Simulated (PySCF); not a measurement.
# Vertical excitation energies

C5H11N.
Numbering: `[CH3:1]/[CH:2]=[CH:3]/[CH2:4][CH2:5][NH2:6]` (hydrogens: H7, H8, H9 on C1; H10 on C2; H11 on C3; H12, H13 on C4; H14, H15 on C5; H16, H17 on N6)

Level of theory: PySCF, TDDFT PBE0/def2-SVPD, vertical, gas phase, core orbitals frozen in the response. One conformer (not necessarily the lowest) at the GFN2-xTB geometry, without solvent, vibrations or thermal averaging. Torsions of this conformer, `[CH3:1]/[CH:2]=[CH:3]/[CH2:4][CH2:5][NH2:6]`: C2–C3–C4–C5 -118°, C3–C4–C5–N6 -179°, H–N6–C5–C4 -59°, H–N6–C5–C4 59°.

Problem. List the vertical singlet excitations with oscillator strengths and describe the spectrum.

Solution. 

```json
{"state": "S1", "E (eV)": "6.14", "λ (nm)": "201.8", "ν̃ (cm⁻¹)": "49560", "f": "0.013", "main configurations (H = HOMO, L = LUMO)": "H→L+1 (78%), H→L (11%)"}
{"state": "S2", "E (eV)": "6.35", "λ (nm)": "195.2", "ν̃ (cm⁻¹)": "51240", "f": "0.134", "main configurations (H = HOMO, L = LUMO)": "H→L (80%), H→L+1 (10%)"}
{"state": "S3", "E (eV)": "6.72", "λ (nm)": "184.4", "ν̃ (cm⁻¹)": "54220", "f": "0.013", "main configurations (H = HOMO, L = LUMO)": "H→L+2 (73%), H-1→L+1 (9%)"}
{"state": "S4", "E (eV)": "6.86", "λ (nm)": "180.7", "ν̃ (cm⁻¹)": "55340", "f": "0.0071", "main configurations (H = HOMO, L = LUMO)": "H→L+3 (91%)"}
{"state": "S5", "E (eV)": "7.14", "λ (nm)": "173.6", "ν̃ (cm⁻¹)": "57620", "f": "0.032", "main configurations (H = HOMO, L = LUMO)": "H-1→L+1 (58%), H→L+5 (12%), H→L+2 (11%)"}
{"state": "S6", "E (eV)": "7.31", "λ (nm)": "169.6", "ν̃ (cm⁻¹)": "58970", "f": "0.017", "main configurations (H = HOMO, L = LUMO)": "H→L+4 (71%), H-1→L+2 (22%)"}
```

Triplets (Tamm–Dancoff): T1 4.38 eV, H-1→L (48%), H→L (46%); T2 5.89 eV, H→L+1 (75%).

The lowest singlet comes at 202 nm (593 kJ/mol) in the ultraviolet; it is weak; its leading configuration is HOMO→LUMO+1 (78%). The most intense listed level is S2 at 6.35 eV (195 nm, f = 0.134), 0.21 eV above S1. Löwdin shares by element: HOMO nitrogen 41%, carbon 33% or more (atoms not listed hold the other 26%); LUMO carbon 74% or more (atoms not listed hold the other 26%). Weighted by f, the mean energy of these states is 6.57 eV. Orbital energies (eV): HOMO-3 -9.60, HOMO-2 -9.52, HOMO-1 -7.35, HOMO -6.60, LUMO 0.58, LUMO+1 0.86, LUMO+2 1.11. The oscillator strengths of these states sum to 0.218; summed over the whole spectrum of an exact calculation they would give the number of electrons, 48 (Thomas–Reiche–Kuhn). The window holds the lowest 6 singlets.

The TDDFT PBE0/def2-SVPD run behind this (17 atoms in its input) took 75 s of wall time on one thread (processor not recorded).
